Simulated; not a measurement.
System: NO2, net charge 0, doublet state. It need not be the lowest isomer of its formula. 
Geometry from a B3LYP-D3(BJ)/def2-TZVP optimisation:
```
N
O 1 1.1906
O 1 1.1906 2 134.41
```
Charge 0, spin multiplicity 2.

Basis-set convergence of Hartree-Fock and MP2 correlation energies (hartree) with the program. Cores are frozen in the correlated levels unless marked. UHF or UKS for open shells. Spin-orbit coupling is left out. Non-relativistic.

| basis | functions | E(HF) | E(corr, MP2) |
|---|---|---|---|
| aug-cc-pVDZ | 69 | -204.06673 | -0.56621 |
| aug-cc-pVTZ | 138 | … | … |

**Question.** Complete the blanks.

**Answer.** 
- aug-cc-pVTZ, E(HF): -204.11406
- aug-cc-pVTZ, E(corr, MP2): -0.68148
